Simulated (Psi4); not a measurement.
**AlH3 (SMILES [AlH3]) at BLYP/def2-TZVPPD**

What is the vertical electron affinity of AlH3 at BLYP/def2-TZVPPD? 

The calculation is run with Psi4 1.11.

17 further runs of the same task are left out: 14 that didn't finish, 3 set aside as unsound or not needed.

### 1 The system as given

AlH3: 4 atoms, total charge 0, spin state singlet. SMILES: `[AlH3]`. The coordinates come from a PBE0-D4/def2-TZVP relaxation.

Bond lengths: Al1–H2 1.586 Å, Al1–H3 1.586 Å, Al1–H4 1.586 Å. Angles: H2–Al1–H3 120.0°, H2–Al1–H4 120.0°, H3–Al1–H4 120.0°.

### 2 The energy at BLYP/def2-TZVPPD

alh3.inp

```
memory 2200 mb

molecule {
  Al     0.013700    -0.014800    -0.005100
  H      0.633200     0.670900     1.283600
  H     -1.340800    -0.832000     0.105100
  H      0.749400     0.115700    -1.403900
  symmetry c1
  no_reorient
  no_com
}

set {
  basis def2-TZVPPD
  reference rks
  puream true
  e_convergence 1e-09
  d_convergence 1e-08
  scf_type pk
  dft_radial_points 99
  dft_spherical_points 590
}

E, wfn = energy("blyp", return_wfn=True)
```

Launch:

```console
$ psi4 alh3.inp alh3.out -n 1
```

alh3.out:

```text
[...]
  Running in c1 symmetry.
[...]
  Nuclear repulsion =   13.592190814956911
[...]
  Multiplicity = 1
[...]
  Nalpha       = 8
  Nbeta        = 8
[...]
    Number of basis functions: 99
[...]
   @RKS iter   1:  -244.14013529321326   -3.38861e-01   3.21697e-03 ADIIS/DIIS
[...]
   @RKS iter   8:  -244.19987411798050   -7.95808e-13   1.38488e-09 DIIS
[...]
    Orbital Energies [Eh]
    ---------------------
    Doubly Occupied:
       1A    -55.424654     2A     -3.931670     3A     -2.547532
       4A     -2.536969     5A     -2.536969     6A     -0.373740
       7A     -0.265633     8A     -0.265623
[...]
  @RKS Final Energy:  -244.19987411798050
   => Energetics <=
    Nuclear Repulsion Energy =             13.5921908149569113
    One-Electron Energy =                -365.7224855569226065
    Two-Electron Energy =                 127.6540770482645542
    DFT Exchange-Correlation Energy =     -19.7236564242793335
    Empirical Dispersion Energy =           0.0000000000000000
    VV10 Nonlocal Energy =                  0.0000000000000000
    Total Energy =                       -244.1998741179804995
[...]
 Multipole Moments:
 ------------------------------------------------------------------------------------
     Multipole            Electronic (a.u.)      Nuclear  (a.u.)        Total (a.u.)
 ------------------------------------------------------------------------------------
 L = 1.  Multiply by 2.5417464519 to convert [e a0] to [Debye]
 Dipole X            :         -0.4159667            0.4155508           -0.0004159
 Dipole Y            :          0.4499530           -0.4493769            0.0005761
 Dipole Z            :          0.1539725           -0.1540127           -0.0000402
 Magnitude           :                                                    0.0007117
[...]
```

It took 11 s on 1 thread of Intel Xeon Platinum 8259CL at 2.50GHz (Skylake/Cascade Lake), shared host; peak memory 0.98 GiB.

### 3 The doublet anion: energy and gradient at UBLYP/def2-TZVPPD

alh3.xyz

```xyz
4
AlH3
Al     0.013700    -0.014800    -0.005100
H      0.633200     0.670900     1.283600
H     -1.340800    -0.832000     0.105100
H      0.749400     0.115700    -1.403900
```

job.py

```python
import psi4

psi4.set_memory('2200 MB')
psi4.set_num_threads(1)
psi4.core.set_output_file('run.log', False)

with open('alh3.xyz') as f:
    atoms = ''.join(f.readlines()[2:])
mol = psi4.geometry('-1 2\n' + atoms + 'symmetry c1\nno_reorient\nno_com')

psi4.set_options({
    'reference': 'uks',
    'puream': True,
    'e_convergence': 1e-09,
    'd_convergence': 1e-08,
    'scf_type': 'pk',
    'dft_radial_points': 99,
    'dft_spherical_points': 590,
    'maxiter': 100,
})

e, wfn = psi4.gradient('blyp/def2-TZVPPD', return_wfn=True)
psi4.oeprop(wfn, 'QUADRUPOLE', 'WIBERG_LOWDIN_INDICES', 'MULLIKEN_CHARGES', title='BLYP')
print('gradient / Eh bohr^-1')
print(e.np.round(6))
print(f'energy = {wfn.energy():.10f} Eh')
for k, v in sorted(psi4.core.scalar_variables().items()):
    print(f'{k:45s} {v:18.10f}')
```

Launch:

```console
$ python job.py
```

run.log (excerpt; [...] marks lines left out):

```text
[...]
  Running in c1 symmetry.
[...]
  Nuclear repulsion =   13.592190814956911
[...]
  Multiplicity = 2
[...]
  Nalpha       = 9
  Nbeta        = 8
[...]
    Number of basis functions: 99
[...]
   @UKS iter   1:  -244.05515384468015   -2.53880e-01   4.27203e-03 ADIIS/DIIS
[...]
   @UKS iter  10:  -244.19835561187503   -1.44894e-10   3.12088e-09 DIIS
[...]
   @S^2 Observed:                7.528432017E-01
[...]
  @UKS Final Energy:  -244.19835561187503
   => Energetics <=
    Nuclear Repulsion Energy =             13.5921908149569113
    One-Electron Energy =                -369.4987055168247707
    Two-Electron Energy =                 131.5926998592624670
    DFT Exchange-Correlation Energy =     -19.8845407692696305
    Empirical Dispersion Energy =           0.0000000000000000
    VV10 Nonlocal Energy =                  0.0000000000000000
    Total Energy =                       -244.1983556118750300
[...]
  -Total Gradient:
     Atom            X                  Y                   Z
    ------   -----------------  -----------------  -----------------
       1        0.000006216475    -0.000034126513     0.000022707315
       2       -0.002714101669    -0.002990134531    -0.005638686527
       3        0.005924220105     0.003585591738    -0.000485971976
       4       -0.003216075362    -0.000561147713     0.006102047224
[...]
 Multipole Moments:
 ------------------------------------------------------------------------------------
     Multipole            Electronic (a.u.)      Nuclear  (a.u.)        Total (a.u.)
 ------------------------------------------------------------------------------------
 L = 1.  Multiply by 2.5417464519 to convert [e a0] to [Debye]
 Dipole X            :         -0.4410548            0.4155508           -0.0255041
 Dipole Y            :          0.4766085           -0.4493769            0.0272317
 Dipole Z            :          0.1639262           -0.1540127            0.0099135
 Magnitude           :                                                    0.0386044
 L = 2.  Multiply by 1.3450342976 to convert [e a0^2] to [Debye ang]
 Quadrupole XX       :        -29.0492765            9.8658780          -19.1833985
 Quadrupole XY       :         -5.6580901            5.8009419            0.1428518
[...]
  Mulliken Charges: (a.u.)
   Center  Symbol    Alpha    Beta     Spin     Total
[...]
```

On the terminal:

```text
gradient / Eh bohr^-1
[[ 6.000e-06 -3.400e-05  2.300e-05]
 [-2.714e-03 -2.990e-03 -5.639e-03]
 [ 5.924e-03  3.586e-03 -4.860e-04]
 [-3.216e-03 -5.610e-04  6.102e-03]]
energy = -244.1983556119 Eh
CURRENT ENERGY                                   -244.1983556119
CURRENT REFERENCE ENERGY                         -244.1983556119
DD SOLVATION ENERGY                                 0.0000000000
DFT FUNCTIONAL TOTAL ENERGY                      -244.1983556119
DFT TOTAL ENERGY                                 -244.1983556119
DFT VV10 ENERGY                                     0.0000000000
DFT XC ENERGY                                     -19.8845407693
GRID ELECTRONS ALPHA                                9.0000000152
GRID ELECTRONS BETA                                 8.0000000090
GRID ELECTRONS TOTAL                               17.0000000242
NUCLEAR REPULSION ENERGY                           13.5921908150
ONE-ELECTRON ENERGY                              -369.4987055168
PCM POLARIZATION ENERGY                             0.0000000000
PE ENERGY                                           0.0000000000
SCF ITERATION ENERGY                             -244.1983556119
SCF ITERATIONS                                     10.0000000000
SCF TOTAL ENERGY                                 -244.1983556119
TWO-ELECTRON ENERGY                               131.5926998593
XC GRID RADIAL POINTS                              99.0000000000
XC GRID SPHERICAL POINTS                          590.0000000000
XC GRID TOTAL POINTS                           226475.0000000000
```

Run time: 25 s. Hardware: 1 thread of Intel Xeon Platinum 8259CL at 2.50GHz (Skylake/Cascade Lake), shared host; peak memory 0.99 GiB.

### 4 Summary of results

At BLYP/def2-TZVPPD:

| quantity | value |
| --- | --- |
| singlet AlH3: total energy | -244.19987 Eh |
| singlet AlH3: dipole moment | 0.00 D |
| singlet AlH3: HOMO energy | -7.23 eV |
| singlet AlH3: LUMO energy | -2.45 eV |
| singlet AlH3: HOMO–LUMO gap | 4.77 eV |
| doublet anion: total energy | -244.19836 Eh |
| doublet anion: HOMO energy (highest over α and β) | 2.61 eV |
| doublet anion: LUMO energy (lowest over α and β) | 3.53 eV |
| doublet anion: ⟨S²⟩ | 0.753 |
| doublet anion: largest force on an atom | 0.357 eV/Å |
| vertical electron affinity (to the doublet anion) | -0.041 eV |

What this shows: The anion lies 0.04 eV (4.0 kJ/mol) above the neutral: the electron isn't bound at this level, and such a value depends on the basis. The HOMO (doublet anion) lies at positive energy, 2.61 eV, as semi-local functionals often give for anions; only total energies tell whether the electron is bound.
